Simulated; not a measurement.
Input:

Input:
```yaml
crystal:
  periodic: [false, false, false]
  atoms:
    - {symbol: C, position_ang: [0.01044234, -0.73326621, 0.74046999]}
    - {symbol: C, position_ang: [-0.15364340, 0.65046493, 0.77255556]}
    - {symbol: C, position_ang: [0.15544107, -0.77669827, -0.64508207]}
    - {symbol: C, position_ang: [-0.01056125, 0.74161569, -0.74890149]}
    - {symbol: H, position_ang: [0.02128176, -1.49441527, 1.50909674]}
    - {symbol: H, position_ang: [-0.31709518, 1.38230009, 1.54857521]}
    - {symbol: H, position_ang: [0.31959054, -1.55752538, -1.37162848]}
    - {symbol: H, position_ang: [0.86224415, 1.29066649, -1.11134566]}
    - {symbol: H, position_ang: [-0.89609388, 1.08627730, -1.28894976]}
basis:
  gaussian:
    orbitals: def2-TZVPD
hamiltonian:
  xc: {name: B2PLYP}
magnetization: {spin_polarized: true, initial_magnetization: 1}
correlation: {electrons: outside_noble_gas}
```

**Question.** Which total energy does the run end on?

**Answer.** -155.22394 Eh (B2PLYP/def2-TZVPD). The basis has 193 functions.

It need not be the lowest isomer of its formula.
